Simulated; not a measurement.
# Errors in the atomisation enthalpy at 298 K

10 molecules with nitrogen; the atomisation enthalpy at 298 K in kJ/mol, computed less measured. Shapes, held fixed at every level: PBE0-D4/def2-TZVP. Flexible molecules stand in one conformer, not always the lowest. Thermal terms are harmonic and unscaled (PBE0-D4/def2-TZVP); the spin-orbit lowering of the free atoms is taken from their spectra. Programs: an electronic-structure code. Measured values: Active Thermochemical Tables, CRC Handbook of Chemistry and Physics.

Levels: A = r2SCAN0-D4/def2-TZVPP; B = CCSD(T)/def2-SVP; C = CCSD(T)/CBS estimate.

```csv
molecule,from tabulated heats,A,B,C
N2H (dinitrogen monohydride),913,-57,-101,-7
NH3 (ammonia),1172,-39,-105,+3
N2H3 (hydrazinyl radical),1374,-42,-145,-1
CH4N2O (SMILES NC(N)=O),3029,-94,-229,-17
C4H5N (pyrrole),4322,-55,-203,-17
C5H7N (2-methyl-1H-pyrrole),5509,-59,-243,-19
C5H7N (1-methylpyrrole),5480,-63,-241,-21
C4H9N (pyrrolidine),5306,-61,-246,-10
C4H9N (cyclobutylamine),5261,-66,-249,-14
C5H9N (pivalonitrile),6021,-92,-252,-17
```

**Question.** Which level does best on this set, which worst, and which err to one side?

**Answer.** 
| level | kind | mean error | mean absolute error | worst case |
| --- | --- | --- | --- | --- |
| r2SCAN0-D4/def2-TZVPP | global hybrid | -62.8 | 62.8 | CH4N2O |
| CCSD(T)/def2-SVP | coupled cluster or CI | -201.4 | 201.4 | C5H9N |
| CCSD(T)/CBS estimate | coupled cluster or CI | -12.0 | 12.6 | C5H7N (1-methylpyrrole) |

On this set CCSD(T)/CBS estimate has the smallest mean absolute error and CCSD(T)/def2-SVP the largest. r2SCAN0-D4/def2-TZVPP is too low in 10 of 10; CCSD(T)/def2-SVP is too low in 10 of 10; CCSD(T)/CBS estimate is too low in 9 of 10. The tabulated value of CH4N2O is in doubt (older tables, estimates, or at odds with other calculations) and kept here. Over the 9 molecules whose values aren't doubted the mean absolute errors are A 59.3; B 198.3; C 12.1. For CCSD(T)/def2-SVP the error grows with the size of the molecule. Correlated wave functions converge slowly with the basis. Spin contamination: N2H (⟨S²⟩ up to 0.85). Open shells run unrestricted. The CBS estimate extrapolates MP2 from def2-TZVPP and def2-QZVPP and adds CCSD(T) − MP2 in the triple-zeta set, cores frozen. The set is small.

Wall times with 3 to 15 atoms in the input, where recorded: r2SCAN0-D4/def2-TZVPP single point (10 runs), 0.86 to 8.5 s each on 2 to 4 threads, plus one NVIDIA H100 GPU for one of the runs; CCSD(T)/def2-SVP single point (10 runs), 0.51 to 12 s each on 2 to 4 threads, plus one NVIDIA H100 GPU for one of the runs; PBE0-D4/def2-TZVP vibrational analysis (10 runs), 7 s to 6.2 min each on 2 to 4 threads, plus one NVIDIA H100 GPU for one of the runs. They ran on 2 to 4 threads of various AMD EPYC, Arm Neoverse and Intel Xeon processors (where recorded), plus one NVIDIA H100 GPU for 3 of the runs. This isn't a like-for-like benchmark. Some hosts and some GPUs were shared, and the program was a development build.
